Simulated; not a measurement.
**Nudged elastic band run: CH4O2S**

input.yaml

```yaml
crystal:
  periodic: [false, false, false]
  atoms:
    - { symbol: O, position_ang: [0.472284, 0.990987, -0.884124] }
    - { symbol: C, position_ang: [0.180949, 0.769163, 0.460644] }
    - { symbol: S, position_ang: [0.376602, -0.983357, 0.988883] }
    - { symbol: O, position_ang: [-0.723713, -1.63106, -0.162751] }
    - { symbol: H, position_ang: [-0.190135, 0.470277, -1.380921] }
    - { symbol: H, position_ang: [-0.858599, 1.071177, 0.731732] }
    - { symbol: H, position_ang: [0.89183, 1.343593, 1.092695] }
    - { symbol: H, position_ang: [-0.149206, -2.030781, -0.846158] }
basis:
  gaussian: { orbitals: def2-SVP }
hamiltonian:
  xc: pbe
neb:
  order_check: false
  images: 5
  f_tol: 0.05
  max_iterations: 60
  final_atoms:
    - { symbol: O, position_ang: [0.14947056, 0.95780819, -0.93877692] }
    - { symbol: C, position_ang: [0.17777854, 0.70787392, 0.39824897] }
    - { symbol: S, position_ang: [-0.29198754, -1.17475641, 0.52815811] }
    - { symbol: O, position_ang: [-1.10989867, -1.25728163, -0.77433955] }
    - { symbol: H, position_ang: [-0.51017343, 0.27177946, -1.29750324] }
    - { symbol: H, position_ang: [-0.61852739, 1.20598546, 1.0074408] }
    - { symbol: H, position_ang: [1.17489283, 0.86728883, 0.862662] }
    - { symbol: H, position_ang: [1.02845711, -1.57869882, 0.21410984] }
  initial_path:
    images:
      - { positions_ang: [[0.472284, 0.990987, -0.884124], [0.180949, 0.769163, 0.460644], [0.376602, -0.983357, 0.988883], [-0.723713, -1.63106, -0.162751], [-0.190135, 0.470277, -1.380921], [-0.858599, 1.071177, 0.731732], [0.89183, 1.343593, 1.092695], [-0.149206, -2.030781, -0.846158]] }
      - { positions_ang: [[0.45984035, 1.06071257, -0.87825776], [0.17980053, 0.76539514, 0.4460581], [0.3516012, -1.00918962, 0.86018712], [-0.83444423, -1.57955784, -0.20222994], [-0.20827986, 0.60031827, -1.40828968], [-0.84627704, 1.05950994, 0.74418088], [0.90914529, 1.2841629, 1.08693775], [-0.01137424, -2.18135236, -0.64858648]] }
      - { positions_ang: [[0.4473967, 1.13043815, -0.87239151], [0.17865207, 0.76162729, 0.4314722], [0.32660039, -1.03502224, 0.73149124], [-0.94517546, -1.52805569, -0.24170889], [-0.22642473, 0.73035953, -1.43565835], [-0.83395507, 1.04784289, 0.75662977], [0.92646057, 1.2247328, 1.08118049], [0.12645752, -2.33192373, -0.45101495]] }
      - { positions_ang: [[0.43495305, 1.20016372, -0.86652527], [0.1775036, 0.75785943, 0.4168863], [0.30159959, -1.06085487, 0.60279537], [-1.05590669, -1.47655353, -0.28118783], [-0.24456959, 0.8604008, -1.46302703], [-0.82163311, 1.03617583, 0.76907865], [0.94377586, 1.16530269, 1.07542324], [0.26428928, -2.48249509, -0.25344343]] }
      - { positions_ang: [[0.33979222, 1.11937855, -0.89060915], [0.17759525, 0.7411976, 0.41067386], [0.10373721, -1.09882205, 0.57791628], [-1.07390402, -1.4034629, -0.44557174], [-0.3331042, 0.66419369, -1.40785243], [-0.7539312, 1.09277904, 0.8485327], [1.02081485, 1.06596474, 1.00450283], [0.51901189, -2.18122967, -0.09759234]] }
      - { positions_ang: [[0.24463139, 1.03859337, -0.91469303], [0.17768689, 0.72453576, 0.40446142], [-0.09412517, -1.13678923, 0.55303719], [-1.09190134, -1.33037227, -0.60995564], [-0.42163882, 0.46798657, -1.35267784], [-0.6862293, 1.14938225, 0.92798675], [1.09785384, 0.96662679, 0.93358241], [0.7737345, -1.87996424, 0.05825875]] }
      - { positions_ang: [[0.14947056, 0.95780819, -0.93877692], [0.17777854, 0.70787392, 0.39824897], [-0.29198754, -1.17475641, 0.52815811], [-1.10989867, -1.25728163, -0.77433955], [-0.51017343, 0.27177946, -1.29750324], [-0.61852739, 1.20598546, 1.0074408], [1.17489283, 0.86728883, 0.862662], [1.02845711, -1.57869882, 0.21410984]] }
```

Launched with:

```bash
$ dft run input.yaml --threads 1 --pin off --max-ram 2048MiB --backend cpu --events-out ev --progress --plain --runs-dir out
```

Output, in part (warnings, iteration lines, the closing report on the highest movable image, with atoms numbered from 0):

```
NEB end point (image 0): max|allowed force component| = 1.480e-2 eV/Å (the criterion of neb.relax_end_points is 1.000e-2)
NEB end point (image 6): max|allowed force component| = 5.087e-3 eV/Å (the criterion of neb.relax_end_points is 1.000e-2)
NEB iter   1: max|band force component| = 3.909e0 eV/Å  barrier→ = 3.3844 eV  barrier← = 2.7243 eV  Δτ_max = 0.2000 Å  (211 SCF iters)
NEB iter   2: max|band force component| = 2.126e0 eV/Å  barrier→ = 2.7805 eV  barrier← = 2.1205 eV  Δτ_max = 0.2000 Å  (165 SCF iters)
NEB iter   3: max|band force component| = 2.033e0 eV/Å  barrier→ = 2.4821 eV  barrier← = 1.8221 eV  Δτ_max = 0.2000 Å  (164 SCF iters)
NEB iter   4: max|band force component| = 1.336e0 eV/Å  barrier→ = 2.2529 eV  barrier← = 1.5928 eV  Δτ_max = 0.2000 Å  (157 SCF iters)
NEB iter   5: max|band force component| = 1.964e0 eV/Å  barrier→ = 2.0785 eV  barrier← = 1.4185 eV  Δτ_max = 0.1004 Å  (163 SCF iters)
NEB iter   6: max|band force component| = 1.036e0 eV/Å  barrier→ = 1.9985 eV  barrier← = 1.3384 eV  Δτ_max = 0.0999 Å  (146 SCF iters)
NEB iter   7: max|band force component| = 1.295e0 eV/Å  barrier→ = 2.0090 eV  barrier← = 1.3490 eV  CI = image 4  Δτ_max = 0.1869 Å  (145 SCF iters)
NEB iter   8: max|band force component| = 1.252e0 eV/Å  barrier→ = 2.2853 eV  barrier← = 1.6253 eV  CI = image 4  Δτ_max = 0.1770 Å  (159 SCF iters)
NEB iter   9: max|band force component| = 3.373e-1 eV/Å  barrier→ = 2.1621 eV  barrier← = 1.5020 eV  CI = image 4  Δτ_max = 0.0516 Å  (153 SCF iters)
NEB iter  10: max|band force component| = 3.028e-1 eV/Å  barrier→ = 2.1464 eV  barrier← = 1.4864 eV  CI = image 4  Δτ_max = 0.0595 Å  (140 SCF iters)
NEB iter  11: max|band force component| = 2.352e-1 eV/Å  barrier→ = 2.1443 eV  barrier← = 1.4843 eV  CI = image 4  Δτ_max = 0.0137 Å  (148 SCF iters)
NEB iter  12: max|band force component| = 1.368e-1 eV/Å  barrier→ = 2.1432 eV  barrier← = 1.4831 eV  CI = image 4  Δτ_max = 0.0132 Å  (144 SCF iters)
NEB iter  13: max|band force component| = 6.858e-2 eV/Å  barrier→ = 2.1428 eV  barrier← = 1.4827 eV  CI = image 4  Δτ_max = 0.0037 Å  (145 SCF iters)
NEB iter  14: max|band force component| = 2.031e-2 eV/Å  barrier→ = 2.1427 eV  barrier← = 1.4827 eV  CI = image 4  Δτ_max = 0.0000 Å  (261 SCF iters)
Total energy: -16010.60906576 eV, -588.3790307861 hartree
Atom 0 at     0.253731     0.897088    -0.884090 Å, force     0.002846     0.000404     0.015633 eV/Å
Atom 1 at     0.192054     0.758626     0.461647 Å, force    -0.001986     0.013634    -0.014373 eV/Å
Atom 2 at    -0.206556    -1.110434     0.783558 Å, force    -0.001232    -0.017148     0.001591 eV/Å
Atom 3 at    -0.894444    -1.354092    -0.775929 Å, force     0.001681     0.005011     0.006516 eV/Å
Atom 4 at    -0.359508     0.143661    -1.224039 Å, force    -0.001176     0.000342    -0.007324 eV/Å
Atom 5 at    -0.657666     1.280553     0.972812 Å, force     0.000263    -0.000329    -0.000524 eV/Å
Atom 6 at     1.147189     0.982057     0.986632 Å, force    -0.000120    -0.000388    -0.002037 eV/Å
Atom 7 at     0.525211    -1.597461    -0.320590 Å, force    -0.000276    -0.001524     0.000519 eV/Å
Dipole moment:     0.272857     0.041499     0.525269 e Å
```

The run converged. Neighbouring images differ by up to 1.5 eV, so the band resolves the path poorly. A vibrational analysis at the climbing image gives one clearly imaginary mode, 1332i cm⁻¹: a first-order saddle point. The orbitals stay closed-shell, which can raise the energy where a bond breaks towards radicals; this wasn't checked here.

Final band (atoms are numbered from 1 in the order of the input):

| image | path coordinate (Å) | energy (eV) | O4–H8 (Å) | S3–H8 (Å) |
| --- | --- | --- | --- | --- |
| 0 | 0.00 | 0.00 | 0.98 | 2.18 |
| 1 | 0.49 | 0.02 | 0.98 | 2.17 |
| 2 | 0.98 | 0.07 | 0.98 | 2.15 |
| 3 | 1.48 | 0.67 | 1.02 | 1.80 |
| 4 | 1.97 | 2.14 | 1.51 | 1.41 |
| 5 | 2.45 | 1.07 | 2.04 | 1.37 |
| 6 | 2.93 | 0.66 | 2.38 | 1.42 |

The run took 2.6 min on 1 thread of Arm Neoverse V1, on a shared host, peak memory 0.14 GiB.
